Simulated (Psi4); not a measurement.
# C2H4P+ (SMILES C1=C[PH2+]1) at wB97X-D/6-311+G(d,p) (sweep point 6), part 2 of 2

Psi4 1.11. Earlier steps stand in the parts before.

## (3) Doublet [C2H4P]2+

File calc.inp:

```
memory 1.6 GB

molecule mol {
  2 2
  C     -1.47109510    -1.07068103    -0.44338644
  C     -0.47050401     0.94890708    -1.54674083
  P      1.21191916     0.07832915     1.23839422
  H     -2.95016484    -2.45167398    -0.54732138
  H     -0.62102070     2.22898866    -3.11022464
  H      0.81972540     1.44815382     3.42212394
  H      3.48114008    -1.18204259     0.98715513
  units bohr
  symmetry c1
}

set {
  basis                6-311+G**
  reference            uks
  puream               true
  scf_type             pk
  dft_radial_points    99
  dft_spherical_points 590
  d_convergence        1e-08
  e_convergence        1e-08
  maxiter              150
}

E, wfn = energy("wb97x-d", return_wfn=True)
print_variables()
```

Command:

```
$ psi4 -i calc.inp -o calc.out -n 1
```

calc.out:

```text
Psi4 1.11 release

   => Loading Basis Set <=

    Name: 6-311+G**
    Role: ORBITAL
    Keyword: BASIS

   => WB97X-D: Empirical Dispersion <=

    Chai and Head-Gordon Dispersion Correction

        s6 =       1.000000

         ---------------------------------------------------------
                                   SCF
                              UKS Reference
                        1 Threads,   1525 MiB Core
         ---------------------------------------------------------

  ==> Geometry <==

    Molecular point group: c1
    Full point group: C1

    Geometry (in Bohr), charge = 2, multiplicity = 2:

       Center              X                  Y                   Z               Mass
    ------------   -----------------  -----------------  -----------------  -----------------
         C           -1.724868174247    -1.087774932327    -0.701564559412    12.000000000000
         C           -0.724277084247     0.931813177673    -1.804918949412    12.000000000000
         P            0.958146085753     0.061235247673     0.980216100588    30.973761998420
         H           -3.203937914247    -2.468767882327    -0.805499499412     1.007825032230
         H           -0.874793774247     2.211894757673    -3.368402759412     1.007825032230
         H            0.565952325753     1.431059917673     3.163945820588     1.007825032230
         H            3.227367005753    -1.199136492327     0.728977010588     1.007825032230

  Running in c1 symmetry.

  Rotational constants: A =      0.92742  B =      0.34539  C =      0.27473 [cm^-1]
  Rotational constants: A =  27803.48322  B =  10354.51232  C =   8236.31524 [MHz]
  Nuclear repulsion =   99.413318325805093

  Charge       = 2
  Multiplicity = 2
  Electrons    = 29
  Nalpha       = 15
  Nbeta        = 14

  ==> Algorithm <==

  SCF Algorithm Type is PK.
  DIIS enabled.
  MOM disabled.
  Fractional occupation disabled.
  Guess Type is SAD.
  Energy threshold   = 1.00e-08
  Density threshold  = 1.00e-08
  Integral threshold = 1.00e-12

  ==> Primary Basis <==

  Basis Set: 6-311+G**
    Blend: 6-311+G**
    Number of shells: 50
    Number of basis functions: 98
    Number of Cartesian functions: 101
    Spherical Harmonics?: true
    Max angular momentum: 2

  ==> DFT Potential <==

   => LibXC <=

    Version 7.1.2

   => Composite Functional: WB97X-D <=

    wB97X-D Hyb-GGA Exchange-Correlation Functional

    Deriv               =              1
    GGA                 =           TRUE
    Meta                =          FALSE

    Exchange Hybrid     =           TRUE
    MP2 Hybrid          =          FALSE

   => Exchange-Correlation Functionals <=

    1.0000   wB97X-D range-separated functional

   => Exact (HF) Exchange <=

    0.7780            HF,LR [omega = 0.2000]
    0.2220               HF

   => LibXC Density Thresholds  <==

    XC_HYB_GGA_XC_WB97X_D:  1.00E-14

   => Molecular Quadrature <=

    Radial Scheme          =       TREUTLER
    Pruning Scheme         =           NONE
    Nuclear Scheme         =       TREUTLER

    Blocking Scheme        =         OCTREE
    BS radius alpha        =              1
    Pruning alpha          =              1
    Radial Points          =             99
    Spherical Points       =            590
    Total Points           =         393491
    Total Blocks           =           2878
    Max Points             =            256
    Max Functions          =             98
    Weights Tolerance      =       1.00E-15

  ==> Integral Setup <==

  Using in-core PK algorithm.
   Calculation information:
      Number of atoms:                   7
      Number of AO shells:              50
      Number of primitives:             87
      Number of atomic orbitals:       101
      Number of basis functions:        98

      Integral cutoff                 1.00e-12
      Number of threads:                 1

  Performing in-core PK
  Using 35305578 doubles for integral storage.
  We computed 787952 shell quartets total.
  Whereas there are 813450 unique shell quartets.

  Computing range-separated integrals for PK
  We computed 787952 wK shell quartets total.
  Whereas there are 813450 wK unique shell quartets.

  ==> DiskJK: Disk-Based J/K Matrices <==

    J tasked:                  Yes
    K tasked:                  Yes
    wK tasked:                 Yes
    Omega:               2.000E-01
    Memory [MiB]:              703
    Schwarz Cutoff:          1E-12

  Cached 33.4% of DFT collocation blocks in 0.303 [GiB].

  Minimum eigenvalue in the overlap matrix is 1.3692296923E-04.
  Reciprocal condition number of the overlap matrix is 1.7678494594E-05.
    Using symmetric orthogonalization.

  ==> Pre-Iterations <==

  SCF Guess: Superposition of Atomic Densities via on-the-fly atomic UHF (no occupation information).

   -------------------------
    Irrep   Nso     Nmo
   -------------------------
     A         98      98
   -------------------------
    Total      98      98
   -------------------------

  ==> Iterations <==

                        Total Energy        Delta E     RMS |[F,P]|

   @UKS iter SAD:  -419.57902102923850   -4.19579e+02   0.00000e+00
   @UKS iter   1:  -418.83922787890344    7.39793e-01   4.40549e-03 DIIS/ADIIS
   @UKS iter   2:  -418.88675976032823   -4.75319e-02   3.28220e-03 DIIS/ADIIS
   @UKS iter   3:  -418.94515870732266   -5.83989e-02   7.22154e-04 DIIS/ADIIS
   @UKS iter   4:  -418.94831029710099   -3.15159e-03   1.85476e-04 DIIS/ADIIS
   @UKS iter   5:  -418.94934878039334   -1.03848e-03   1.06737e-04 DIIS/ADIIS
   @UKS iter   6:  -418.95017162967332   -8.22849e-04   7.47618e-05 DIIS
   @UKS iter   7:  -418.95071598135536   -5.44352e-04   6.60406e-05 DIIS
   @UKS iter   8:  -418.95135562842120   -6.39647e-04   5.67774e-05 DIIS
   @UKS iter   9:  -418.95258129566196   -1.22567e-03   5.04189e-05 DIIS
   @UKS iter  10:  -418.95280421608931   -2.22920e-04   3.75759e-05 DIIS
   @UKS iter  11:  -418.95332266345122   -5.18447e-04   1.03793e-04 DIIS/ADIIS
   @UKS iter  12:  -418.95335803251334   -3.53691e-05   5.87161e-05 DIIS
   @UKS iter  13:  -418.95344731807177   -8.92856e-05   8.83457e-05 DIIS
   @UKS iter  14:  -418.95347966712734   -3.23491e-05   5.84091e-05 DIIS
   @UKS iter  15:  -418.95349908147983   -1.94144e-05   3.56841e-05 DIIS
   @UKS iter  16:  -418.95351296468624   -1.38832e-05   8.51477e-06 DIIS
   @UKS iter  17:  -418.95351389950446   -9.34818e-07   3.94930e-06 DIIS
   @UKS iter  18:  -418.95351401004126   -1.10537e-07   3.68076e-07 DIIS
   @UKS iter  19:  -418.95351401327838   -3.23712e-09   4.88569e-08 DIIS
   @UKS iter  20:  -418.95351401326104    1.73372e-11   1.00143e-07 DIIS
   @UKS iter  21:  -418.95351401331448   -5.34328e-11   3.69010e-08 DIIS
   @UKS iter  22:  -418.95351401332454   -1.00613e-11   1.36358e-08 DIIS
   @UKS iter  23:  -418.95351401332624   -1.70530e-12   5.17235e-10 DIIS
  Energy and wave function converged.

  ==> Post-Iterations <==

   Electrons on quadrature grid:
      Nalpha   =   15.0000001158 ; deviation = 1.158e-07
      Nbeta    =   14.0000001924 ; deviation = 1.924e-07
      Ntotal   =   29.0000003082 ; deviation = 3.082e-07

   @Spin Contamination Metric:   4.348911237E-03
   @S^2 Expected:                7.500000000E-01
   @S^2 Observed:                7.543489112E-01
   @S   Expected:                5.000000000E-01
   @S   Observed:                5.000000000E-01

    Orbital Energies [Eh]
    ---------------------

    Alpha Occupied:

       1A    -77.780587     2A    -10.887042     3A    -10.886064
       4A     -7.236710     5A     -5.384557     6A     -5.381768
       7A     -5.380775     8A     -1.524641     9A     -1.234711
      10A     -1.177655    11A     -1.108159    12A     -1.049466
      13A     -0.993330    14A     -0.937100    15A     -0.906372

    Alpha Virtual:

      16A     -0.474760    17A     -0.425054    18A     -0.363843
      19A     -0.338778    20A     -0.280531    21A     -0.252137
      22A     -0.230412    23A     -0.228150    24A     -0.213756
      25A     -0.187877    26A     -0.178163    27A     -0.175521
      28A     -0.161340    29A     -0.150459    30A     -0.130764
      31A     -0.105361    32A     -0.097362    33A     -0.081580
      34A     -0.068294    35A     -0.035760    36A     -0.017653
      37A     -0.013289    38A      0.048429    39A      0.049248
      40A      0.085960    41A      0.095558    42A      0.128553
      43A      0.131773    44A      0.199216    45A      0.213205
      46A      0.227875    47A      0.253912    48A      0.265456
      49A      0.308718    50A      0.394118    51A      0.438055
      52A      0.444317    53A      0.458046    54A      0.500070
      55A      0.502608    56A      0.583577    57A      0.623513
      58A      0.760014    59A      0.847931    60A      0.904605
      61A      1.002798    62A      1.041052    63A      1.043326
      64A      1.071832    65A      1.094106    66A      1.207064
      67A      1.216933    68A      1.276340    69A      1.291184
      70A      1.319469    71A      1.397983    72A      1.400258
      73A      1.483421    74A      1.526301    75A      1.601737
      76A      1.766729    77A      1.809468    78A      1.831753
      79A      2.000118    80A      2.169321    81A      2.188405
      82A      2.253765    83A      2.257957    84A      2.297145
      85A      2.326772    86A      2.396505    87A      2.507228
      88A      2.572764    89A      2.632273    90A      3.024212
      91A      3.566443    92A      6.618945    93A     13.481807
      94A     13.507635    95A     13.584637    96A     23.168388
      97A     23.901435    98A    162.835204

    Beta Occupied:

       1A    -77.781111     2A    -10.881596     3A    -10.880728
       4A     -7.237153     5A     -5.385072     6A     -5.382553
       7A     -5.381232     8A     -1.492872     9A     -1.222162
      10A     -1.160969    11A     -1.099334    12A     -1.019092
      13A     -0.979385    14A     -0.902000

    Beta Virtual:

      15A     -0.661560    16A     -0.418800    17A     -0.412500
      18A     -0.355239    19A     -0.337791    20A     -0.267295
      21A     -0.250273    22A     -0.227179    23A     -0.223788
      24A     -0.206424    25A     -0.184808    26A     -0.177056
      27A     -0.174286    28A     -0.156868    29A     -0.142437
      30A     -0.124680    31A     -0.104145    32A     -0.095113
      33A     -0.080178    34A     -0.066764    35A     -0.035466
      36A     -0.015411    37A     -0.012201    38A      0.049838
      39A      0.053561    40A      0.090116    41A      0.101292
      42A      0.134396    43A      0.136569    44A      0.217791
      45A      0.218543    46A      0.231436    47A      0.267135
      48A      0.269137    49A      0.311770    50A      0.398405
      51A      0.445039    52A      0.456147    53A      0.471285
      54A      0.504006    55A      0.506163    56A      0.587919
      57A      0.652051    58A      0.784155    59A      0.865946
      60A      0.920437    61A      1.004336    62A      1.049235
      63A      1.050216    64A      1.080087    65A      1.100945
      66A      1.214277    67A      1.223144    68A      1.294434
      69A      1.301052    70A      1.344598    71A      1.403490
      72A      1.417944    73A      1.499183    74A      1.533861
      75A      1.609538    76A      1.774762    77A      1.820287
      78A      1.858261    79A      2.007957    80A      2.174142
      81A      2.200261    82A      2.260635    83A      2.266764
      84A      2.327046    85A      2.337145    86A      2.440066
      87A      2.518787    88A      2.583352    89A      2.641691
      90A      3.041041    91A      3.583504    92A      6.618289
      93A     13.480836    94A     13.507323    95A     13.584339
      96A     23.181823    97A     23.914144    98A    162.834716

    Final Occupation by Irrep:
              A
    DOCC [    14 ]
    SOCC [     1 ]
    NA   [    15 ]
    NB   [    14 ]

  @UKS Final Energy:  -418.95351401332624

   => Energetics <=

    Nuclear Repulsion Energy =             99.4133183258050934
    One-Electron Energy =                -756.9280065853713495
    Two-Electron Energy =                 263.5538540829426779
    DFT Exchange-Correlation Energy =     -24.9911528838055439
    Empirical Dispersion Energy =          -0.0015269528971149
    VV10 Nonlocal Energy =                  0.0000000000000000
    Total Energy =                       -418.9535140133262416

  UHF NO Occupations:
  HONO-2 :   13  A 1.9993030
  HONO-1 :   14  A 1.9992908
  HONO-0 :   15  A 1.0000000
  LUNO+0 :   16  A 0.0007092
  LUNO+1 :   17  A 0.0006970
  LUNO+2 :   18  A 0.0003311
  LUNO+3 :   19  A 0.0001827

Computation Completed

Properties will be evaluated at   0.000000,   0.000000,   0.000000 [a0]

Properties computed using the SCF density matrix

 Multipole Moments:

 ------------------------------------------------------------------------------------
     Multipole            Electronic (a.u.)      Nuclear  (a.u.)        Total (a.u.)
 ------------------------------------------------------------------------------------

 L = 1.  Multiply by 2.5417464519 to convert [e a0] to [Debye]
 Dipole X            :          0.5220611           -0.6080926           -0.0860315
 Dipole Y            :          0.0362105           -0.0421915           -0.0059810
 Dipole Z            :          0.5293176           -0.6166390           -0.0873214
 Magnitude           :                                                    0.1227282

 ------------------------------------------------------------------------------------

	total time  =         44 seconds =       0.73 minutes

  Variable Map:
  ----------------------------------------------------------------------------
  "CURRENT ENERGY"                       =>    -418.953514013326
  "CURRENT REFERENCE ENERGY"             =>    -418.953514013326
  "DD SOLVATION ENERGY"                  =>       0.000000000000
  "DFT FUNCTIONAL TOTAL ENERGY"          =>    -418.951987060429
  "DFT TOTAL ENERGY"                     =>    -418.953514013326
  "DFT VV10 ENERGY"                      =>       0.000000000000
  "DFT XC ENERGY"                        =>     -24.991152883806
  "DISPERSION CORRECTION ENERGY"         =>      -0.001526952897
  "GRID ELECTRONS ALPHA"                 =>      15.000000115818
  "GRID ELECTRONS BETA"                  =>      14.000000192366
  "GRID ELECTRONS TOTAL"                 =>      29.000000308184
  "NUCLEAR REPULSION ENERGY"             =>      99.413318325805
  "ONE-ELECTRON ENERGY"                  =>    -756.928006585371
  "PCM POLARIZATION ENERGY"              =>       0.000000000000
  "PE ENERGY"                            =>       0.000000000000
  "SCF ITERATION ENERGY"                 =>    -418.953514013326
  "SCF ITERATIONS"                       =>      23.000000000000
  "SCF TOTAL ENERGY"                     =>    -418.953514013326
  "TWO-ELECTRON ENERGY"                  =>     263.553854082943
  "WB97X-D DISPERSION CORRECTION ENERGY" =>      -0.001526952897
  "XC GRID RADIAL POINTS"                =>      99.000000000000
  "XC GRID SPHERICAL POINTS"             =>     590.000000000000
  "XC GRID TOTAL POINTS"                 =>  393491.000000000000

  Array Variable Map:
  ----------------------------------------------------------------------------
  "CURRENT DIPOLE"                       =>      -0.086031535621 ... -0.087321375897 1 by 3
  "SCF DIPOLE"                           =>      -0.086031535621 ... -0.087321375897 1 by 3
  "SCF TOTAL ENERGIES"                   =>    -419.579021029239 ... -418.953514013326 1 by 24

    Psi4 run time: 0:00:44.71
```

Wall time 46 s (1 thread of Intel Xeon Platinum 8488C (Sapphire Rapids), shared host); peak memory 0.81 GiB.

## (4) Outcome

What follows sums up all 2 parts.

At wB97X-D/6-311+G** (sweep point 6):

```
                                             quantity          value
                         singlet C2H4P+: total energy  -419.59648 Eh
                          singlet C2H4P+: HOMO energy      -16.94 eV
                          singlet C2H4P+: LUMO energy       -4.76 eV
                        singlet C2H4P+: HOMO–LUMO gap       12.18 eV
                    singlet C2H4P+: dispersion energy   -4.01 kJ/mol
                      doublet [C2H4P]2+: total energy  -418.95351 Eh
doublet [C2H4P]2+: HOMO energy (highest over α and β)      -24.54 eV
 doublet [C2H4P]2+: LUMO energy (lowest over α and β)      -18.00 eV
                 doublet [C2H4P]2+: dispersion energy   -4.01 kJ/mol
                              doublet [C2H4P]2+: ⟨S²⟩          0.754
 vertical ionisation energy (to the doublet dication)      17.496 eV
```

Removing an electron at fixed nuclei costs 17.50 eV (1688 kJ/mol). −ε(HOMO) before ionisation, 16.94 eV, is 0.56 eV below this ionisation energy.
